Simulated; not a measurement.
C5H8 can be A, `C=C/C=C\C`, or B, `CC1=CC1C`.

Computed with an electronic-structure code on PBE0-D4/def2-TZVP structures; ΔE is electronic, products minus reactants. CBS: MP2 limit from def2 TZ/QZ plus the TZ coupled-cluster correction, frozen cores. Functionals use def2-TZVPP. B3LYP here is the variant with VWN-RPA as its local correlation; programs differ in this. Each species was taken in one conformer, which may not be the lowest.

Task: Which is lower in electronic energy at CCSD(T)/CBS, and by how much? (Estimate.)

Result: Computed: A, by 128.5 kJ/mol.

Task: Give E(B) − E(A) in kJ/mol with r2SCAN-D4, B3LYP-D4, PBE-D4, B3LYP, PBE0-D4, CCSD(T)/def2-TZVPP, B2PLYP. (An estimate is asked.)

Result: Computed: r2SCAN-D4 124.8, B3LYP-D4 136.7, PBE-D4 118.4, B3LYP 136.3, PBE0-D4 113.8, CCSD(T)/def2-TZVPP 128.9, B2PLYP 131.5. None reverses the order clearly.

Largest T1 diagnostic: 0.011.

From PBE to PBE0 (25 % exact exchange), in def2-TZVPP and without D4, E(B) − E(A) moves by −4.6 kJ/mol. In def2-TZVPP, CCSD(T) changes the Hartree–Fock value by −13.0 kJ/mol (the triples alone add +1.4 kJ/mol) and MP2 changes it by −26.3 kJ/mol.

Wall times of runs on species here (13 atoms): PBE-D4/def2-TZVPP single point (2 runs), 2.2 to 2.7 s each; CCSD(T)/def2-TZVPP single point (2 runs), 2.5 to 3.1 min each. They ran on 4 threads of Arm Neoverse V1 or Arm Neoverse V2. The hosts were shared, and the program was a development build.
